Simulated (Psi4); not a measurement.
**UTPSS/def2-SVP (sweep point 6) run of C2H3S (SMILES C=[C]S)**

Aim: the vertical doublet–quartet gap of C2H3S at UTPSS/def2-SVP (sweep point 6), from 2 runs. 

The results are computed with Psi4 1.11.

4 further runs of the same task are left out: 4 set aside as unsound or not needed.

**1. The structure to begin with**

The species is C2H3S (6 atoms), meant as a doublet with charge 0. SMILES: `C=[C]S`. Geometry: relaxed at GFN2-xTB.

Bond lengths: C1–C2 1.301 Å, C2–S3 1.692 Å, C1–H4 1.080 Å, C1–H5 1.088 Å, S3–H6 1.342 Å. Angles: C1–C2–S3 137.6°, C2–C1–H4 120.5°, C2–C1–H5 124.4°, C2–S3–H6 95.6°, H4–C1–H5 115.0°.

**2. A single-point energy at UTPSS/def2-SVP (sweep point 6)**

c2h3s.in

```
memory 1.6 GB

molecule {
  0 2
  C     -0.67648416     0.26240737    -1.84452388
  C     -0.50106088    -0.30760962     0.54097190
  S      1.76938837    -1.25695133     2.58225406
  H     -2.50122260     0.54945677    -2.71018852
  H      0.93297668     0.57298386    -3.08539364
  H      0.97640259     0.17969406     4.51689897
  units au
  symmetry c1
}

set basis def2-SVP
set reference uks
set puream true
set scf_type pk
set dft_radial_points 99
set dft_spherical_points 590
set d_convergence 1e-08
set e_convergence 1e-08
set maxiter 150

energy_value = energy('tpss')
print_variables()
```

On the command line:

```console
$ psi4 -i c2h3s.in -o c2h3s.out -n 1
```

c2h3s.out:

```text
[...]
  Running in c1 symmetry.
[...]
  Nuclear repulsion =   85.843448223699028
[...]
  Multiplicity = 2
[...]
  Nalpha       = 16
  Nbeta        = 15
[...]
    Number of basis functions: 61
[...]
   @UKS iter   1:  -475.54831018516251    1.44986e-01   1.32745e-02 ADIIS/DIIS
[...]
   @UKS iter  16:  -475.96479312739081   -2.27374e-13   9.26077e-09 DIIS
[...]
   @S^2 Observed:                7.565734523E-01
[...]
    Orbital Energies [Eh]
    ---------------------
    Alpha Occupied:
       1A    -88.371097     2A    -10.032043     3A    -10.005464
       4A     -7.770679     5A     -5.757298     6A     -5.753900
       7A     -5.747443     8A     -0.760213     9A     -0.669882
      10A     -0.498942    11A     -0.426705    12A     -0.391144
      13A     -0.368567    14A     -0.294455    15A     -0.236277
      16A     -0.175789
    Alpha Virtual:
      17A     -0.026660    18A      0.011817    19A      0.058039
      20A      0.088661    21A      0.143868    22A      0.297390
      23A      0.325071    24A      0.336423    25A      0.399110
[...]
  @UKS Final Energy:  -475.96479312739081
   => Energetics <=
    Nuclear Repulsion Energy =             85.8434482236990277
    One-Electron Energy =                -823.6919133145208889
    Two-Electron Energy =                 299.5211631379518735
    DFT Exchange-Correlation Energy =     -37.6374911745208536
    Empirical Dispersion Energy =           0.0000000000000000
    VV10 Nonlocal Energy =                  0.0000000000000000
    Total Energy =                       -475.9647931273908057
[...]
 Multipole Moments:
 ------------------------------------------------------------------------------------
     Multipole            Electronic (a.u.)      Nuclear  (a.u.)        Total (a.u.)
 ------------------------------------------------------------------------------------
 L = 1.  Multiply by 2.5417464519 to convert [e a0] to [Debye]
 Dipole X            :          1.4300493           -1.3343878            0.0956616
 Dipole Y            :         -1.4061280            1.6321220            0.2259940
 Dipole Z            :          2.3773616           -2.2694085            0.1079531
 Magnitude           :                                                    0.2681013
[...]
```

It took 44 s on 1 thread of Intel Xeon Platinum 8488C (Sapphire Rapids), shared host; peak memory 0.87 GiB.

**3. The quartet**

input.dat

```
memory 1.6 GB

molecule {
  0 4
  C     -0.67648416     0.26240737    -1.84452388
  C     -0.50106088    -0.30760962     0.54097190
  S      1.76938837    -1.25695133     2.58225406
  H     -2.50122260     0.54945677    -2.71018852
  H      0.93297668     0.57298386    -3.08539364
  H      0.97640259     0.17969406     4.51689897
  units au
  symmetry c1
}

set reference uks
set puream true
set scf_type pk
set dft_radial_points 99
set dft_spherical_points 590
set d_convergence 1e-08
set e_convergence 1e-08
set maxiter 150

E, wfn = energy('tpss/def2-SVP', return_wfn=True)
```

On the command line:

```console
$ psi4 -n 1 input.dat output.dat
```

output.dat:

```text
[...]
  Running in c1 symmetry.
[...]
  Nuclear repulsion =   85.843448223699028
[...]
  Multiplicity = 4
[...]
  Nalpha       = 17
  Nbeta        = 14
[...]
    Number of basis functions: 61
[...]
   @UKS iter   1:  -475.22069410544219    4.72602e-01   1.50220e-02 DIIS/ADIIS
[...]
   @UKS iter  16:  -475.80852782762804   -5.11591e-13   3.38037e-09 DIIS
[...]
   @S^2 Observed:                3.758803425E+00
[...]
    Orbital Energies [Eh]
    ---------------------
    Alpha Occupied:
       1A    -88.378013     2A    -10.022957     3A    -10.011549
       4A     -7.775763     5A     -5.761708     6A     -5.758614
       7A     -5.754519     8A     -0.772860     9A     -0.688746
      10A     -0.507078    11A     -0.435438    12A     -0.398751
      13A     -0.377440    14A     -0.319333    15A     -0.264919
      16A     -0.185759    17A     -0.070246
    Alpha Virtual:
      18A      0.002262    19A      0.049028    20A      0.082718
      21A      0.138781    22A      0.286596    23A      0.315035
      24A      0.329693    25A      0.391529    26A      0.415927
[...]
  @UKS Final Energy:  -475.80852782762804
   => Energetics <=
    Nuclear Repulsion Energy =             85.8434482236990277
    One-Electron Energy =                -823.4102611194102792
    Two-Electron Energy =                 299.4568110599615238
    DFT Exchange-Correlation Energy =     -37.6985259918783200
    Empirical Dispersion Energy =           0.0000000000000000
    VV10 Nonlocal Energy =                  0.0000000000000000
    Total Energy =                       -475.8085278276280405
[...]
 Multipole Moments:
 ------------------------------------------------------------------------------------
     Multipole            Electronic (a.u.)      Nuclear  (a.u.)        Total (a.u.)
 ------------------------------------------------------------------------------------
 L = 1.  Multiply by 2.5417464519 to convert [e a0] to [Debye]
 Dipole X            :          1.4084460           -1.3343878            0.0740583
 Dipole Y            :         -1.4125149            1.6321220            0.2196070
 Dipole Z            :          2.4028227           -2.2694085            0.1334142
 Magnitude           :                                                    0.2674158
[...]
```

It took 44 s on 1 thread of Intel Xeon Platinum 8488C (Sapphire Rapids), shared host; peak memory 0.88 GiB.

**4. Results**

At UTPSS/def2-SVP (sweep point 6):

| quantity | value |
| --- | --- |
| doublet: total energy | -475.96479 Eh |
| doublet: dipole moment | 0.68 D |
| doublet: HOMO energy (highest over α and β) | -4.78 eV |
| doublet: LUMO energy (lowest over α and β) | -2.76 eV |
| doublet: ⟨S²⟩ | 0.757 |
| quartet: total energy | -475.80853 Eh |
| quartet: dipole moment | 0.68 D |
| quartet: HOMO energy (highest over α and β) | -1.91 eV |
| quartet: ⟨S²⟩ | 3.759 |
| vertical energy of the quartet above the doublet | 4.252 eV |

**Reading.** At this shape the quartet lies 4.25 eV (98 kcal/mol) above the doublet.
